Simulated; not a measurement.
We consider TlSe (I4/mcm, No. 140), described by PBE-D4 (plane waves, PAW).

Settings: plane-wave cutoff 500 eV, scalar-relativistic PAW data made under PBE.

Computed at the level's own relaxed cell.

Q: Give the computed volume per atom, equilibrium lattice constant a and c axis length.

A: 
volume per atom: 32.12 Å³/atom
equilibrium lattice constant a: 8.314 Å
c axis length: 7.434 Å

Note: a distance lies near a switch of the dispersion term, which can move the cell; the volume lies 15 % above that of the published cell.

Spin–orbit coupling is not included; it can shift volumes and moduli of such heavy elements.

The computed numbers hold no vibrational or temperature effects.
